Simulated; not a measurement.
We consider CsCl-type TlCl, described by r²SCANh (PAW).

Numerical settings: plane-wave cutoff 600 eV, 6×6×6 k mesh, scalar-relativistic PAW data made under PBE.

Cell (relaxed at this level):

```yaml
crystal:
  lattice:
    - [3.84000, 0.00000, 0.00000]
    - [0.00000, 3.84000, 0.00000]
    - [0.00000, 0.00000, 3.84000]
  atoms:
    - { symbol: Tl, position: [0.00000, 0.00000, 0.00000] }
    - { symbol: Cl, position: [0.50000, 0.50000, 0.50000] }
```

### Question
Predict the Young modulus, elastic constant C44, polycrystal shear modulus (Hill average), elastic constant C11 and elastic constant C12.

### Answer

- Young modulus: 29.6 GPa
- elastic constant C44: 9.34 GPa
- polycrystal shear modulus (Hill average): 11.2 GPa
- elastic constant C11: 47.3 GPa
- elastic constant C12: 18.2 GPa

Elastic constants are with the ions relaxed.

Spin–orbit coupling is not included; it can shift volumes and moduli of such heavy elements.

The computed numbers hold no vibrational or temperature effects.
